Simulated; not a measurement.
**Nudged elastic band run: CH$_{7}$AlO**

The input (input.yaml):

```yaml
crystal:
  periodic: [false, false, false]
  atoms:
    - { symbol: Al, position_ang: [-0.71926, 0.809883, -1.081142] }
    - { symbol: O, position_ang: [0.864154, 1.397594, -1.370081] }
    - { symbol: H, position_ang: [-1.271464, -0.425583, -1.905213] }
    - { symbol: H, position_ang: [-1.575043, 1.655044, -0.063575] }
    - { symbol: H, position_ang: [0.898229, -0.243063, 0.674513] }
    - { symbol: C, position_ang: [0.239856, -0.886032, 1.279362] }
    - { symbol: H, position_ang: [1.498273, 1.019076, -1.985946] }
    - { symbol: H, position_ang: [0.766396, -1.826695, 1.494287] }
    - { symbol: H, position_ang: [-0.009821, -0.36939, 2.21586] }
    - { symbol: H, position_ang: [-0.691219, -1.130835, 0.742036] }
basis:
  gaussian: { orbitals: def2-SVP }
hamiltonian:
  xc: b3lyp
  dispersion: d4
neb:
  order_check: false
  images: 5
  f_tol: 0.05
  max_iterations: 60
  final_atoms:
    - { symbol: Al, position_ang: [-0.78429109, 0.28828033, -0.45873541] }
    - { symbol: O, position_ang: [1.06753698, 1.08297976, -0.84821959] }
    - { symbol: H, position_ang: [-0.93760925, -0.39335753, -1.90435158] }
    - { symbol: H, position_ang: [-1.65794017, 1.58593313, -0.15025909] }
    - { symbol: H, position_ang: [1.73788656, 0.87856205, -0.17810562] }
    - { symbol: C, position_ang: [-0.27565412, -0.87231343, 1.06547029] }
    - { symbol: H, position_ang: [1.42228166, 0.7968372, -1.70397739] }
    - { symbol: H, position_ang: [0.45911173, -1.65426047, 0.80023601] }
    - { symbol: H, position_ang: [0.13192366, -0.30746734, 1.92473178] }
    - { symbol: H, position_ang: [-1.16314497, -1.4051947, 1.4533116] }
  initial_path:
    images:
      - { positions_ang: [[-0.71926, 0.809883, -1.081142], [0.864154, 1.397594, -1.370081], [-1.271464, -0.425583, -1.905213], [-1.575043, 1.655044, -0.063575], [0.898229, -0.243063, 0.674513], [0.239856, -0.886032, 1.279362], [1.498273, 1.019076, -1.985946], [0.766396, -1.826695, 1.494287], [-0.009821, -0.36939, 2.21586], [-0.691219, -1.130835, 0.742036]] }
      - { positions_ang: [[-0.79349731, 0.70655876, -0.93383727], [0.97241853, 1.19492505, -1.23315202], [-1.36135102, -0.30605594, -1.91674304], [-1.65537074, 1.59320532, 0.01733552], [0.86171053, -0.17877112, 0.42623174], [0.20674154, -0.82914134, 1.17740833], [1.64849446, 0.9537504, -1.83498331], [0.85182684, -1.63987139, 1.42866688], [-0.04894839, -0.25452627, 2.07125387], [-0.68192344, -1.24007447, 0.7979203]] }
      - { positions_ang: [[-0.86773463, 0.60323451, -0.78653254], [1.08068306, 0.99225611, -1.09622304], [-1.45123805, -0.18652887, -1.92827307], [-1.73569848, 1.53136664, 0.09824604], [0.82519207, -0.11447924, 0.17795048], [0.17362708, -0.77225068, 1.07545466], [1.79871593, 0.8884248, -1.68402061], [0.93725768, -1.45304777, 1.36304676], [-0.08807579, -0.13966254, 1.92664774], [-0.67262788, -1.34931395, 0.85380459]] }
      - { positions_ang: [[-0.94197194, 0.49991027, -0.63922782], [1.18894759, 0.78958716, -0.95929405], [-1.54112507, -0.06700181, -1.93980311], [-1.81602623, 1.46952796, 0.17915656], [0.7886736, -0.05018736, -0.07033078], [0.14051262, -0.71536002, 0.97350099], [1.94893739, 0.8230992, -1.53305792], [1.02268853, -1.26622416, 1.29742663], [-0.12720318, -0.02479881, 1.78204161], [-0.66333231, -1.45855342, 0.90968889]] }
      - { positions_ang: [[-0.88941166, 0.42936696, -0.57906368], [1.14847739, 0.88738469, -0.92226923], [-1.33995313, -0.17578705, -1.92798593], [-1.76333087, 1.50832968, 0.06935134], [1.10507792, 0.25939578, -0.10625572], [0.00179037, -0.76767783, 1.00415742], [1.77338548, 0.8143452, -1.59003108], [0.83482959, -1.3955696, 1.13169643], [-0.04082757, -0.11902165, 1.829605], [-0.82993653, -1.44076718, 1.09089646]] }
      - { positions_ang: [[-0.83685138, 0.35882365, -0.51889954], [1.10800719, 0.98518222, -0.88524441], [-1.13878119, -0.28457229, -1.91616875], [-1.71063552, 1.54713141, -0.04045387], [1.42148224, 0.56897891, -0.14218067], [-0.13693187, -0.81999563, 1.03481385], [1.59783357, 0.8055912, -1.64700423], [0.64697066, -1.52491504, 0.96596622], [0.04554805, -0.2132445, 1.87716839], [-0.99654075, -1.42298094, 1.27210403]] }
      - { positions_ang: [[-0.78429109, 0.28828033, -0.45873541], [1.06753698, 1.08297976, -0.84821959], [-0.93760925, -0.39335753, -1.90435158], [-1.65794017, 1.58593313, -0.15025909], [1.73788656, 0.87856205, -0.17810562], [-0.27565412, -0.87231343, 1.06547029], [1.42228166, 0.7968372, -1.70397739], [0.45911173, -1.65426047, 0.80023601], [0.13192366, -0.30746734, 1.92473178], [-1.16314497, -1.4051947, 1.4533116]] }
```

Run as:

```bash
$ dft run input.yaml --threads 2 --pin off --max-ram 3072MiB --backend cpu --events-out ev --progress --plain --runs-dir out
```

Output, in part (warnings, iteration lines, the closing report on the highest movable image, with atoms numbered from 0):

```
NEB end point (image 0): max|allowed force component| = 6.062e-3 eV/Å (the criterion of neb.relax_end_points is 1.000e-2)
NEB end point (image 6): max|allowed force component| = 1.401e-2 eV/Å (the criterion of neb.relax_end_points is 1.000e-2)
NEB iter   1: max|band force component| = 3.745e0 eV/Å  barrier→ = 2.2171 eV  barrier← = 1.5147 eV  Δτ_max = 0.2000 Å  (157 SCF iters)
NEB iter   2: max|band force component| = 1.849e0 eV/Å  barrier→ = 1.6409 eV  barrier← = 0.9386 eV  Δτ_max = 0.2000 Å  (131 SCF iters)
NEB iter   3: max|band force component| = 2.189e0 eV/Å  barrier→ = 1.5657 eV  barrier← = 0.8633 eV  Δτ_max = 0.1002 Å  (129 SCF iters)
NEB iter   4: max|band force component| = 6.163e-1 eV/Å  barrier→ = 1.5145 eV  barrier← = 0.8121 eV  Δτ_max = 0.0945 Å  (119 SCF iters)
NEB iter   5: max|band force component| = 5.620e-1 eV/Å  barrier→ = 1.4363 eV  barrier← = 0.7340 eV  Δτ_max = 0.2000 Å  (116 SCF iters)
NEB iter   6: max|band force component| = 8.286e-1 eV/Å  barrier→ = 1.4608 eV  barrier← = 0.7584 eV  Δτ_max = 0.1002 Å  (124 SCF iters)
NEB iter   7: max|band force component| = 4.035e-1 eV/Å  barrier→ = 1.4447 eV  barrier← = 0.7424 eV  CI = image 3  Δτ_max = 0.1084 Å  (115 SCF iters)
NEB iter   8: max|band force component| = 4.050e-1 eV/Å  barrier→ = 1.4235 eV  barrier← = 0.7212 eV  CI = image 3  Δτ_max = 0.0528 Å  (118 SCF iters)
NEB iter   9: max|band force component| = 1.399e-1 eV/Å  barrier→ = 1.4307 eV  barrier← = 0.7284 eV  CI = image 3  Δτ_max = 0.0147 Å  (114 SCF iters)
NEB iter  10: max|band force component| = 1.321e-1 eV/Å  barrier→ = 1.4280 eV  barrier← = 0.7256 eV  CI = image 3  Δτ_max = 0.0474 Å  (113 SCF iters)
NEB iter  11: max|band force component| = 7.271e-2 eV/Å  barrier→ = 1.4234 eV  barrier← = 0.7211 eV  CI = image 3  Δτ_max = 0.0279 Å  (113 SCF iters)
NEB iter  12: max|band force component| = 3.180e-2 eV/Å  barrier→ = 1.4222 eV  barrier← = 0.7198 eV  CI = image 3  Δτ_max = 0.0000 Å  (235 SCF iters)
Total energy: -9791.23952296 eV, -359.8214157282 hartree
Atom 0 at    -0.776969     0.495179    -0.620095 Å, force    -0.011769    -0.031366     0.003473 eV/Å
Atom 1 at     1.036454     1.018016    -0.788053 Å, force    -0.012996     0.011358     0.020970 eV/Å
Atom 2 at    -1.221294    -0.429449    -1.830654 Å, force     0.001383     0.013506    -0.012972 eV/Å
Atom 3 at    -1.697548     1.611814     0.013864 Å, force     0.006959     0.006686    -0.010052 eV/Å
Atom 4 at     0.888189     0.168472     0.047589 Å, force     0.001120    -0.017153    -0.004003 eV/Å
Atom 5 at     0.079644    -0.686252     0.948783 Å, force     0.004600     0.002032     0.009793 eV/Å
Atom 6 at     1.588676     0.752070    -1.536584 Å, force    -0.001984    -0.005857    -0.010438 eV/Å
Atom 7 at     0.848504    -1.477529     0.908850 Å, force     0.007027     0.008037    -0.003521 eV/Å
Atom 8 at     0.128060    -0.197474     1.933982 Å, force     0.003079    -0.006704     0.013569 eV/Å
Atom 9 at    -0.873615    -1.254847     0.922418 Å, force     0.002580     0.019461    -0.006817 eV/Å
Dipole moment:     0.408182    -0.207496    -0.084768 e Å
```

The run converged. A vibrational analysis at the climbing image gives one clearly imaginary mode, 1299i cm⁻¹: a first-order saddle point. The orbitals stay closed-shell, which can raise the energy where a bond breaks towards radicals; this wasn't checked here.

Final band (atoms are numbered from 1 in the order of the input):

```
image  path coordinate (Å)  energy (eV)  H5–C6 (Å)  Al1–C6 (Å)  O2–H5 (Å)
    0                 0.00         0.00       1.10        3.06       2.62
    1                 0.59         0.04       1.10        2.81       2.25
    2                 1.18         0.42       1.13        2.45       1.78
    3                 1.77         1.42       1.48        2.14       1.20
    4                 2.36         0.94       2.02        2.01       0.99
    5                 2.95         0.73       2.59        1.99       0.97
    6                 3.55         0.70       2.94        1.98       0.97
```

The run took 73 s on 2 threads of Intel(R) Xeon(R) Platinum 8375C CPU @ 2.90GHz (Ice Lake), on a shared host, peak memory 0.18 GiB.
